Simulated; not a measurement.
One change: `OC(O)=CF` becomes `N/C(O)=C\F`.

PBE0-D4/def2-TZVP geometries, multiplicity 1. Each molecule was computed in one conformer, which needn't be the lowest.

| property | `OC(O)=CF` |
| --- | --- |
| HOMO energy (ωB97M-V/def2-TZVPP) / eV | -8.54 |
| size of the dipole moment (B3LYP/def2-TZVPP) / D | 1.36 |
| zero-point energy (PBE0-D4/def2-TZVP) / kJ/mol | 141.6 |
| LUMO energy (B3LYP/def2-TZVPP) / eV | 0.55 |
| LUMO energy (PBE/def2-TZVPP) / eV | 0.05 |
| HOMO energy (PBE0/def2-TZVPP) / eV | -6.27 |

Question: Give the same properties after the change, and the shifts. (Estimate.)

Answer: the program gave:
```tsv
property	`N/C(O)=C\F`	shift
HOMO energy (ωB97M-V/def2-TZVPP) / eV	-8.35	0.19
size of the dipole moment (B3LYP/def2-TZVPP) / D	1.97	0.61
zero-point energy (PBE0-D4/def2-TZVP) / kJ/mol	175.8	34.2
LUMO energy (B3LYP/def2-TZVPP) / eV	0.48	-0.07
LUMO energy (PBE/def2-TZVPP) / eV	0.03	-0.02
HOMO energy (PBE0/def2-TZVPP) / eV	-6.11	0.16
```

With PBE0 the HOMO rises by 0.16 eV and the LUMO falls by 0.09 eV, so the gap narrows by about 0.25 eV. PBE moves the HOMO by 0.11 eV and ωB97M-V by 0.19 eV. The zero-point energy changes by 34.2 kJ/mol with +3 modes. Dipoles are sizes alone; their direction can turn.

B3LYP here is the variant with VWN-RPA as its local correlation; programs differ in this.

Positive LUMOs are unbound, so they and the gaps depend on the basis.

Wall times of runs on species here (8 to 9 atoms): PBE0-D4/def2-TZVPP single point (2 runs), 1.6 to 3.7 s each; B97M-V/def2-TZVPP single point (2 runs), 4 to 12 s each; PBE0-D4/def2-TZVP relaxation (2 runs), 32 to 40 s each; PBE0-D4/def2-TZVP vibrational analysis (2 runs), 64 s to 2.5 min each. They ran on 2 threads of Arm Neoverse V1 or Intel Xeon Platinum 8581C. The hosts were shared, and the program was a development build.
